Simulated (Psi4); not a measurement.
# C4H8Cl2 (1,2-dichlorobutane) at wB97M-V/6-31G(d) (spherical functions)

What is the energy change on altering one bond length of C4H8Cl2 (1,2-dichlorobutane) at wB97M-V/6-31G* (spherical functions)? 

The calculation is run with Psi4 1.11.

1 further run of the same task is left out (it didn't finish).

### 1 Starting point

The species is C4H8Cl2 (14 atoms), meant as a singlet with charge 0. SMILES: `CCC(Cl)CCl`. The shape is that of a PBE0-D4/def2-TZVP optimisation. This is one conformer, not always the lowest.

Bond lengths: C1–C2 1.517 Å, C2–C3 1.513 Å, C3–Cl4 1.800 Å, C3–C5 1.514 Å, C5–Cl6 1.784 Å, C1–H7 1.091 Å, C1–H8 1.093 Å, C1–H9 1.091 Å, C2–H10 1.095 Å, C2–H11 1.095 Å, C3–H12 1.092 Å, C5–H13 1.088 Å, C5–H14 1.090 Å. Some angles: C1–C2–C3 113.9°, C2–C3–Cl4 110.5°, C2–C3–C5 114.2°, Cl4–C3–C5 105.9°, C3–C5–Cl6 110.8°, C1–C2–H10 110.6°, C1–C2–H11 109.9°, C3–C2–H10 108.5°, C3–C2–H11 106.8°, C2–C1–H7 110.7°.

### 2 The energy at wB97M-V/6-31G(d) (spherical functions)

job.py

```python
import psi4

psi4.set_memory('2200 MB')
psi4.set_num_threads(1)
psi4.set_output_file('output.dat', False)

geom = psi4.geometry("""
C
C 1 1.516649
C 2 1.512995 1 113.86907
Cl 3 1.800189 2 110.46826 1 65.52366
C 3 1.513751 2 114.24561 1 -175.23909
Cl 5 1.783912 3 110.84264 2 67.03291
H 1 1.091432 2 110.66837 3 178.35757
H 1 1.093357 7 107.69623 2 121.53297
H 1 1.091372 7 108.02315 8 116.36475
H 2 1.094943 3 108.5035 5 61.11884
H 2 1.094581 10 106.84933 3 114.80628
H 3 1.091686 2 110.78794 11 70.67619
H 5 1.087548 3 110.85716 12 60.63386
H 5 1.089648 13 109.47462 3 -122.78948
symmetry c1
""")

options = {'basis': '6-31G*', 'puream': True, 'e_convergence': 1e-09, 'd_convergence': 1e-08, 'scf_type': 'pk', 'dft_radial_points': 99, 'dft_spherical_points': 590}
psi4.set_options(options)

e_tot = psi4.energy("wb97m-v")
print(f'total energy {e_tot:.8f} hartree = {e_tot * 27.211386:.5f} eV')
```

The run is started by

```console
$ python job.py
```

output.dat, cut to the lines that bear on the results:

```text
[...]
  Running in c1 symmetry.
[...]
  Nuclear repulsion =  361.142668940447322
[...]
  Multiplicity = 1
[...]
  Nalpha       = 33
  Nbeta        = 33
[...]
    Number of basis functions: 108
[...]
   @RKS iter   1: -1077.35123023381402   -3.43549e-01   4.35060e-03 ADIIS/DIIS
[...]
   @RKS iter  12: -1077.47737184867719   -2.27374e-13   3.87789e-09 DIIS
[...]
    Orbital Energies [Eh]
    ---------------------
    Doubly Occupied:
       1A   -101.863842     2A   -101.861101     3A    -10.429147
       4A    -10.421622     5A    -10.363644     6A    -10.344163
       7A     -9.643237     8A     -9.640139     9A     -7.348605
      10A     -7.345319    11A     -7.339489    12A     -7.339252
      13A     -7.336488    14A     -7.336357    15A     -1.021312
      16A     -0.971526    17A     -0.899494    18A     -0.837011
      19A     -0.763365    20A     -0.705704    21A     -0.601498
      22A     -0.580268    23A     -0.571278    24A     -0.541689
      25A     -0.515421    26A     -0.486850    27A     -0.468291
      28A     -0.460275    29A     -0.444654    30A     -0.414419
      31A     -0.400658    32A     -0.398863    33A     -0.393982
[...]
  @RKS Final Energy: -1077.47737184867719
   => Energetics <=
    Nuclear Repulsion Energy =            361.1426689404473223
    One-Electron Energy =               -2199.1982946664429619
    Two-Electron Energy =                 821.0224543429618507
    DFT Exchange-Correlation Energy =     -60.7039815910854657
    Empirical Dispersion Energy =           0.0000000000000000
    VV10 Nonlocal Energy =                  0.2597811254419845
    Total Energy =                      -1077.4773718486771941
[...]
 Multipole Moments:
 ------------------------------------------------------------------------------------
     Multipole            Electronic (a.u.)      Nuclear  (a.u.)        Total (a.u.)
 ------------------------------------------------------------------------------------
 L = 1.  Multiply by 2.5417464519 to convert [e a0] to [Debye]
 Dipole X            :         -0.3229028            0.3298698            0.0069670
 Dipole Y            :         -5.1992427            5.4286524            0.2294097
 Dipole Z            :          7.3669382           -7.5314793           -0.1645411
 Magnitude           :                                                    0.2824024
[...]
```

The script printed:

```text
total energy -1077.47737185 hartree = -29319.65267 eV
```


### 3 The distorted shape

input.json

```json
{
  "schema_name": "qcschema_input",
  "schema_version": 1,
  "molecule": {
    "schema_name": "qcschema_molecule",
    "schema_version": 2,
    "symbols": ["C", "C", "C", "Cl", "C", "Cl", "H", "H", "H", "H", "H", "H", "H", "H"],
    "geometry": [-3.27807956, 0.82845593, 1.37979298, -0.62014197, 1.70596916, 0.76368557, 1.28504211, -0.41766727, 0.57616805, 0.55779991, -2.43876715, -2.06181403, 3.97990495, 0.45387442, 0.1749036, 5.12808364, 2.09022607, 2.8893818, -4.55632811, 2.43863487, 1.54514401, -3.32358417, -0.19632365, 3.17331315, -4.38133002, -1.04766416, -0.81879943, -0.59691724, 2.76771178, -1.01212786, 0.05811853, 2.98852628, 2.2379743, 1.19070698, -1.63489656, 2.23910814, 5.22927848, -1.1488401, -0.13183674, 4.10848191, 1.74102358, -1.42720621],
    "molecular_charge": 0,
    "molecular_multiplicity": 1,
    "fix_symmetry": "c1"
  },
  "driver": "energy",
  "model": {
    "method": "wb97m-v",
    "basis": "6-31G*"
  },
  "keywords": {
    "reference": "rks",
    "puream": true,
    "e_convergence": 1e-09,
    "d_convergence": 1e-08,
    "scf_type": "pk",
    "dft_radial_points": 99,
    "dft_spherical_points": 590
  }
}
```

The run is started by

```console
$ psi4 --qcschema input.json -n 1 --memory 2200MB
```

stdout, cut to the lines that bear on the results:

```text
[...]
  Running in c1 symmetry.
[...]
  Nuclear repulsion =  359.520307745678792
[...]
  Multiplicity = 1
[...]
  Nalpha       = 33
  Nbeta        = 33
[...]
    Number of basis functions: 108
[...]
   @RKS iter   1: -1077.26267867818410   -4.80760e-01   4.37685e-03 DIIS/ADIIS
[...]
   @RKS iter  12: -1077.40056730879314   -4.54747e-12   4.84372e-09 DIIS
[...]
    Orbital Energies [Eh]
    ---------------------
    Doubly Occupied:
       1A   -101.865513     2A   -101.860037     3A    -10.430722
       4A    -10.422973     5A    -10.387166     6A    -10.370281
       7A     -9.644924     8A     -9.638911     9A     -7.350275
      10A     -7.344168    11A     -7.341186    12A     -7.340943
      13A     -7.335192    14A     -7.335145    15A     -1.022215
      16A     -0.972039    17A     -0.899265    18A     -0.835083
      19A     -0.756142    20A     -0.704723    21A     -0.597816
      22A     -0.582082    23A     -0.574346    24A     -0.534437
      25A     -0.517751    26A     -0.477176    27A     -0.471838
      28A     -0.461349    29A     -0.422099    30A     -0.405338
      31A     -0.400138    32A     -0.396358    33A     -0.379554
[...]
  @RKS Final Energy: -1077.40056730879314
   => Energetics <=
    Nuclear Repulsion Energy =            359.5203077456787923
    One-Electron Energy =               -2195.8829312671609841
    Two-Electron Energy =                 819.3044370155391789
    DFT Exchange-Correlation Energy =     -60.6017939561583958
    Empirical Dispersion Energy =           0.0000000000000000
    VV10 Nonlocal Energy =                  0.2594131533083424
    Total Energy =                      -1077.4005673087931427
[...]
 Multipole Moments:
 ------------------------------------------------------------------------------------
     Multipole            Electronic (a.u.)      Nuclear  (a.u.)        Total (a.u.)
 ------------------------------------------------------------------------------------
 L = 1.  Multiply by 2.5417464519 to convert [e a0] to [Debye]
 Dipole X            :          8.8321325           -8.9510248           -0.1188923
 Dipole Y            :         -2.2391330            2.5137985            0.2746656
 Dipole Z            :         -0.6919544            0.8239131            0.1319587
 Magnitude           :                                                    0.3270927
[...]
```

The result, in JSON:

```text
{
 "driver": "energy",
 "model": {
  "method": "wb97m-v",
  "basis": "6-31G*"
 },
 "success": true,
 "return_result": -1077.4005673087931,
 "properties": {
  "calcinfo_nbasis": 108,
  "calcinfo_nmo": 108,
  "calcinfo_nalpha": 33,
  "calcinfo_nbeta": 33,
  "calcinfo_natom": 14,
  "nuclear_repulsion_energy": 359.5203077456788,
  "return_energy": -1077.4005673087931,
  "scf_one_electron_energy": -2195.882931267161,
  "scf_two_electron_energy": 819.3044370155392,
  "scf_vv10_energy": 0.25941315330834236,
  "scf_xc_energy": -60.601793956158396,
  "scf_dipole_moment": [-0.11889229143084457, 0.2746655538417331, 0.13195874420608478],
  "scf_total_energy": -1077.4005673087931,
  "scf_iterations": 12
 }
}
```


### 4 Outcome

At wB97M-V/6-31G* (spherical functions):

```
                                                         quantity           value
                                        first shape: total energy  -1077.47737 Eh
                                       first shape: dipole moment          0.72 D
                                         first shape: HOMO energy       -10.72 eV
                                         first shape: LUMO energy         2.71 eV
                                       first shape: HOMO–LUMO gap        13.43 eV
                                    distorted shape: total energy  -1077.40057 Eh
                                   distorted shape: dipole moment          0.83 D
                                     distorted shape: HOMO energy       -10.33 eV
                                     distorted shape: LUMO energy         2.50 eV
                                   distorted shape: HOMO–LUMO gap        12.83 eV
energy change with the C1–H9 bond stretched from 1.091 to 1.637 Å        2.090 eV
```

With the C1–H9 bond stretched from 1.091 to 1.637 Å the energy rises by 2.09 eV (202 kJ/mol). The first shape isn't relaxed at this level, so the change isn't measured from a minimum.

Run times: of two timed runs behind this (inputs of 14 atoms), the shorter took 4.7 min of wall time and the longer 4.8 min, on one thread of Intel Xeon 6975P-C (Granite Rapids). The hosts were shared with other jobs.
